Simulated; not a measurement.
# HGe–CH⁺, doublet: the ladder up to RCCSDT(Q)

Geometry: that of the HGe–CH, singlet, kept fixed.

```yaml
atoms:
  - { symbol: Ge, position_ang: [0.0000, -0.0424, 0.2511] }
  - { symbol: C, position_ang: [0.0000, 0.1965, -1.4326] }
  - { symbol: H, position_ang: [0.0000, 0.9843, 1.3795] }
  - { symbol: H, position_ang: [0.0000, -0.2702, -2.4076] }
```

Basis cc-pVTZ. Only valence electrons are correlated (noble-gas cores and the filled d shells of p-block atoms frozen), which leaves 9 electrons in 86 orbitals. Prefix R: restricted or restricted open-shell reference; prefix U: unrestricted. Active spaces: valence = (9e, 10o) chosen from the atoms' valence shells. No spin–orbit coupling is included, and no scalar relativity.

Full CI isn't at hand for all of this; RCCSDT(Q) serves as the reference, and is uncertain by about the last step of the cluster series. The frozen core follows each run's orbitals, which can shift R against U totals by a few meV for light atoms and by up to 0.1 eV past Ca.

* UHF ⟨S²⟩: 1.473
* T1 diagnostic (RCCSD): 0.0377
* largest doubles amplitude (RCCSD): 0.190

```
   level  E − E(RHF) (eV)
    RMP2          -6.0538
   RCCSD          -6.8676
RCCSD(T)          -7.2323
```

Question: Estimate how far RCCSDT(Q) in cc-pVTZ lies from RCCSD(T). The table doesn't fix it; the size of (T) and the diagnostics are the guide.

Answer: RCCSDT(Q) in cc-pVTZ lies 2.37 mEh below RCCSD(T), which is 18 % of the (T) step (-13.40 mEh). T1 is raised, a doubles amplitude is large, but (T) still catches most of what CCSD lacks. The miss exceeds 1 kcal/mol.

The other levels:

```
                   level  E − E(RCCSDT(Q)) (mEh)  share of correlation (%)    wall time
                 BCCD(T)                    2.63                     99.02  20 s (H100)
                  RCCSDT                    1.11                     99.58            –
  CASSCF (valence space)                  142.08                     47.02            –
  NEVPT2 (valence space)                   30.30                     88.70  25 s (H100)
  MRCISD (valence space)                    8.10                     96.98            –
MRCISD+Q (valence space)                    0.85                     99.68  42 s (H100)
```

The correlation energy at RCCSDT(Q), counted from RHF, is -7.297 eV. That run took 23 s on 2 threads of AMD EPYC 7R13 with a shared H100 80 GB, shared host.

Run but not shown, since their state or frozen core can't be matched to the reference's or they repeat it: UHF, UMP2, UCCSD, UCCSD(T), UCCSDT, UCCSDT(Q).

Times hold each run's SCF and search for its determinant on a shared host, so for small cases they say little of a method's own cost.

Natural occupations of CASSCF (valence space) about the gap: 1.981 1.976 1.959 1.842 0.980 0.159 0.034 0.032 0.020 0.017; effectively unpaired electrons, Σ n²(2−n)², 1.19.
